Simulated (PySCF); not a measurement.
Numbering as in the mapped SMILES `[C-:1]#[N+:2][CH:3]=[CH2:4]`. Each H is labelled by its parent atom. Ha(C4) is cis to N2; Hb(C4) is trans to N2.

Geometry: PBE0-D3(BJ)/def2-TZVP; GIAO absolute shieldings from PySCF 2.14, gas phase, non-relativistic, averaged over equivalent atoms.

At wB97X-D/pcSseg-2 (186 basis functions, 12 s wall time on 1 thread of an Arm Neoverse V1, shared host):
```
 atoms  σ (ppm)
    C1     -8.9
    C3     54.0
    C4     54.5
    N2     59.5
 H(C3)    25.52
Ha(C4)    25.78
Hb(C4)    26.07
```

Problem. Estimate the result of repeating the calculation with B97-2/pcSseg-2.

Solution. 
```tsv
atoms	σ at B97-2/pcSseg-2	change
C1	-5.1	+3.8
C3	57.8	+3.8
C4	57.5	+3.0
N2	62.6	+3.1
H(C3)	25.53	+0.01
Ha(C4)	25.85	+0.07
Hb(C4)	26.16	+0.09
```

The largest change is at C3 (alkene CH). Cost: 186 basis functions, 9.3 s wall time on 1 thread of an Arm Neoverse V1, shared host. The order of the carbon signals changes between the two levels.
